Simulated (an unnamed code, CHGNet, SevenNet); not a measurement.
# 1T (CdI2-type) ZrTe2: properties by level of theory

```json
[
 {"level (code)": "CHGNet-r²SCAN", "lattice constant a (Å)": "4.236", "lattice parameter c (Å)": "6.143"},
 {"level (code)": "SevenNet-l3i5", "lattice constant a (Å)": "3.987", "lattice parameter c (Å)": "6.900"},
 {"level (code)": "PBE-D4 (unnamed code)", "lattice constant a (Å)": "3.899", "lattice parameter c (Å)": "6.605"}
]
```

Caveats: the cell has another shape than the first-principles one, perhaps another minimum in the same group (CHGNet-r²SCAN); the relaxation could not lower the start's symmetry, so the cell can be a saddle point above a distorted one (CHGNet-r²SCAN, SevenNet-l3i5, PBE-D4). The unnamed code's density-functional and Hartree–Fock values are scalar-relativistic unless marked +SOC, with PAW data made under PBE.

Computed values are for the static lattice.

The unnamed code is a program for electronic structure.
